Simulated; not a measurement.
Input file:

```yaml
crystal:
  periodic: [false, false, false]
  atoms:
    - {symbol: Mg, position_ang: [0.000000, 0.000000, 0.000000]}
    - {symbol: H, position_ang: [0.000000, 0.000000, 4.665000]}
basis:
  gaussian: {orbitals: "6-31++G**"}
magnetization: {spin_polarized: false, initial_magnetization: 1}
hamiltonian: {pseudopotentials: {relativity: scalar}}
correlation: {method: fic_mrcisd_q, electrons: valence, active_space: {window: {electrons: 1, orbitals: 4}}}
accuracy: high
```

```sh
$ dft run in.yaml --threads 1 --pin off --events-out ev --progress --plain --max-ram 2393MiB
```

The program prints:

```
409 factors; integrals over basis functions are off by at most 4.0e-9 eV
mean field evaluation 1: about -5451.6170 eV, gradient 4.2e0 eV
mean field evaluation 2: about -5451.6172 eV, gradient 4.2e0 eV
mean field evaluation 4: about -5452.4387 eV, gradient 1.6e0 eV
mean field evaluation 8: about -5452.4890 eV, gradient 2.5e-1 eV
mean field evaluation 16: about -5452.4897 eV, gradient 1.5e-8 eV
mean field -5452.48969368 eV, -200.3753004125 hartree, gradient 1.5e-8 eV, S^2 0.750000; 0 other end points of the search recorded, 0 dependent functions left out
reference -5452.48969368 eV, -200.3753004125 hartree; 7, 6 occupied and 22, 23 virtual orbitals, 409 factors
state -5452.48969368 eV, -200.3753004125 hartree
contracted CI cycle   1: correlation 0.00000000 eV, 0.0000000000 hartree, residual 6.55e0 eV
contracted CI cycle   2: correlation -0.99081245 eV, -0.0364116858 hartree, residual 1.92e0 eV
contracted CI cycle   3: correlation -1.07624697 eV, -0.0395513468 hartree, residual 7.61e-1 eV
contracted CI cycle   4: correlation -1.08556925 eV, -0.0398939342 hartree, residual 1.30e-1 eV
contracted CI cycle   5: correlation -1.08591536 eV, -0.0399066535 hartree, residual 4.04e-2 eV
contracted CI cycle   6: correlation -1.08595643 eV, -0.0399081626 hartree, residual 1.14e-2 eV
contracted CI cycle   7: correlation -1.08595901 eV, -0.0399082576 hartree, residual 4.15e-3 eV
contracted CI cycle   8: correlation -1.08595927 eV, -0.0399082672 hartree, residual 1.16e-3 eV
contracted CI cycle   9: correlation -1.08595930 eV, -0.0399082683 hartree, residual 4.16e-4 eV
contracted CI cycle  10: correlation -1.08595931 eV, -0.0399082684 hartree, residual 1.51e-4 eV
contracted CI cycle  11: correlation -1.08595931 eV, -0.0399082684 hartree, residual 6.04e-5 eV
contracted CI cycle  12: correlation -1.08595931 eV, -0.0399082684 hartree, residual 1.86e-5 eV
contracted CI cycle  13: correlation -1.08595931 eV, -0.0399082684 hartree, residual 5.50e-6 eV
state -5452.48969368 eV, -200.3753004125 hartree; corrected -5453.65668258 eV, -200.4181864636 hartree
WARN: 3 active orbitals are nearly empty or full. The corrections depend on them more than the energy does, and are more stable in an active space without them
Total energy: -5453.65668258 eV, -200.4181864636 hartree
Relativity: scalar
```

Ran on 1 thread of AMD EPYC 7B13, shared host: 0.82 s wall, 0.29 GiB peak host memory.
